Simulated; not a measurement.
Reaction: C2H7N (N-methylmethanamine, SMILES CNC) → C2H6N (SMILES C[N]C, doublet) + H (doublet) (the H-N bond breaks)
Each species at its own B3LYP-D3(BJ)/def2-TZVP minimum.

Total energies in hartree. Open shells are spin-unrestricted; no spin-orbit coupling. Cores are frozen in correlated methods. No relativity. Where a partner has so few electrons that a lower coupled-cluster level is exact, that level stands in.

```csv
species,HF/cc-pVTZ,CCSD(T)/cc-pVTZ,HF/cc-pVQZ,CCSD(T)/cc-pVQZ,CCSD(T)/cc-pVDZ,CCSDT(Q)/cc-pVDZ
"1: C2H7N (N-methylmethanamine, SMILES CNC)",-134.29244,-134.92647,-134.30218,-134.96886,-134.77584,-134.77739
"2: C2H6N (SMILES C[N]C, doublet)",-133.67737,-134.26673,-133.68681,-134.30731,-134.12407,-134.12576
3: H (doublet),-0.49981,-0.49981,-0.49995,-0.49995,-0.49928,-0.49928
```

Q: Work out the bond dissociation energy (0 K, harmonic B3LYP-D3(BJ) zero-point energies) in kJ/mol: take Hartree-Fock from cc-pVQZ, extrapolate the CCSD(T) correlation energy as X^-3 (X = 3, 4), and add CCSDT(Q) - CCSD(T) in cc-pVDZ. The further terms named in the bracket sum to -0.01528 hartree. 1 hartree = 2625.5 kJ/mol.

A: 
Species 1: correlation (64·(-0.66668) - 27·(-0.63403))/37 = -0.69051; step -0.00155; E1 = -134.30218 + (-0.69051) + (-0.00155) = -134.99424
Species 2: correlation (64·(-0.62050) - 27·(-0.58936))/37 = -0.64322; step -0.00169; E2 = -133.68681 + (-0.64322) + (-0.00169) = -134.33172
Species 3: correlation (64·(0.00000) - 27·(0.00000))/37 = 0.00000; step +0.00000; E3 = -0.49995 + (0.00000) + (+0.00000) = -0.49995
-1·E1 +1·E2 +1·E3 -0.01528 = 0.14729 hartree = 386.7 kJ/mol.
